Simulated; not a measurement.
The input, for the program:

```yaml
crystal:
  periodic: [false, false, false]
  atoms:
    - {symbol: Si, position_ang: [0.000000, 0.000000, 0.000000]}
    - {symbol: N, position_ang: [0.000000, 0.000000, 5.092000]}
basis:
  gaussian: {orbitals: cc-pVDZ}
magnetization: {spin_polarized: false, initial_magnetization: 3}
correlation: {active_space: {ras: {orbitals: [3, 3, 20], electrons: 9, max_holes: 4, max_particles: 4}, fixed_orbitals: true}}
```

```sh
$ dft run in.yaml --threads 2 --pin off --events-out ev --progress --plain --max-ram 49920MiB --backend cuda --devices 0, --max-vram 37GiB
```

Log:

```
321 factors; integrals over basis functions are off by at most 2.1e-4 eV
mean field evaluation 1: about -9330.3869 eV, gradient 1.9e1 eV
mean field evaluation 2: about -9330.3869 eV, gradient 1.9e1 eV
mean field evaluation 4: about -9325.2247 eV, gradient 2.6e1 eV
mean field evaluation 8: about -9336.0746 eV, gradient 1.0e0 eV
mean field evaluation 16: about -9336.0873 eV, gradient 1.2e-1 eV
mean field evaluation 32: about -9336.0891 eV, gradient 1.3e-6 eV
mean field evaluation 64: about -9338.2772 eV, gradient 2.2e-6 eV
mean field evaluation 96: about -9336.0959 eV, gradient 2.0e-6 eV
mean field evaluation 128: about -9338.2771 eV, gradient 7.5e-3 eV
mean field evaluation 160: about -9337.5721 eV, gradient 9.7e0 eV
mean field evaluation 192: about -9336.0728 eV, gradient 3.5e-1 eV
mean field evaluation 224: about -9333.2946 eV, gradient 8.2e0 eV
mean field -9338.27718882 eV, -343.1753569774 hartree, gradient 4.7e-7 eV, S^2 3.750000; 10 other end points of the search recorded, 0 dependent functions left out
reference -9338.27718882 eV, -343.1753569774 hartree; 12, 9 occupied and 20, 23 virtual orbitals, 321 factors
state -9344.16268838 eV, -343.3916450971 hartree
Total energy: -9344.16268838 eV, -343.3916450971 hartree
```

Ran on 2 threads of AMD EPYC 7R13 with a shared H100 80 GB, shared host: 35 s wall, 1.1 GiB peak host memory.
